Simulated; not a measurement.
Reaction (formal loss of a carbene): `C=COCCO` → `[CH2]` (triplet) + `C=COCO`

Calculated with an electronic-structure code (gas phase, PBE0-D4/def2-TZVP geometries, no zero-point term in ΔE). CBS: MP2 limit from def2 TZ/QZ plus the TZ coupled-cluster correction, frozen cores. This one scheme is used for every species. Functionals use def2-TZVPP. B3LYP here is the variant with VWN-RPA as its local correlation; programs differ in this. Triplets are unrestricted, without spin–orbit coupling. Each species was taken in one conformer, which may not be the lowest.

`C=COCCO`:

Cartesian coordinates in Å:
```
C 0.810 -0.250 2.221
C 0.709 -1.067 1.178
O 0.300 -0.769 -0.069
C -0.094 0.568 -0.316
C -0.555 0.632 -1.749
O -1.680 -0.179 -1.982
H 0.562 0.801 2.185
H 1.160 -0.653 3.161
H 0.968 -2.119 1.247
H -0.910 0.842 0.363
H 0.751 1.247 -0.147
H 0.279 0.358 -2.410
H -0.846 1.658 -1.985
H -1.452 -1.069 -1.697
```

`[CH2]` (triplet):

Cartesian coordinates in Å:
```
C -0.109 -0.092 -0.236
H 0.530 0.765 -0.381
H -0.420 -0.674 0.617
```

`C=COCO`:

```xyz
11

C     0.900   -0.135    1.487
C    -0.131    0.610    1.100
O    -0.793    0.565   -0.071
C    -0.317   -0.356   -1.031
O    -1.103   -0.271   -2.157
H     1.316    0.030    2.471
H     1.350   -0.907    0.878
H    -0.559    1.370    1.744
H     0.741   -0.132   -1.231
H    -0.411   -1.377   -0.646
H    -0.994    0.603   -2.544
```

```csv
level,ΔE (kJ/mol)
PBE-D4,430.1
r2SCAN-D4,401.4
PBE0-D4,422.0
B3LYP,408.4
```

Task: What does CCSD(T)/CBS give? (Best estimate.)

Result: Computed: +427.0 kJ/mol. The listed levels differ from it by 3.1, -25.6, -5.0, -18.6 kJ/mol.

Largest T1 diagnostic among the species: 0.012.

The D4 term adds +9.9 kJ/mol with B3LYP and +5.4 kJ/mol with PBE0; it sums over pairs of atoms, weighted by their polarisabilities, and B3LYP, whose exchange is more repulsive, gets the larger term. In def2-TZVPP, CCSD(T) changes the Hartree–Fock value by +136.5 kJ/mol (the triples alone add +10.8 kJ/mol) and MP2 changes it by +148.3 kJ/mol.

CCSD(T)/CBS has its own doubt, a few kJ/mol and more with outer-core shells, so smaller differences from it don't rank the levels.

Wall times of runs on species here (3 to 14 atoms): PBE-D4/def2-TZVPP single point (3 runs), 0.5 to 3.5 s each on 2 to 4 threads, plus one NVIDIA H100 GPU for one of the runs; PBE0-D4/def2-TZVP vibrational analysis, 1.9 s on 2 threads; r2SCAN-D4/def2-TZVPP single point (3 runs), 0.91 to 6.5 s each on 2 to 4 threads, plus one NVIDIA H100 GPU for one of the runs; PBE0-D4/def2-TZVP relaxation (3 runs), 2.4 to 36 s each on 2 to 4 threads, plus one NVIDIA H100 GPU for one of the runs. They ran on AMD EPYC 7R13 or Arm Neoverse N1. The hosts and some GPUs were shared, and the program was a development build.
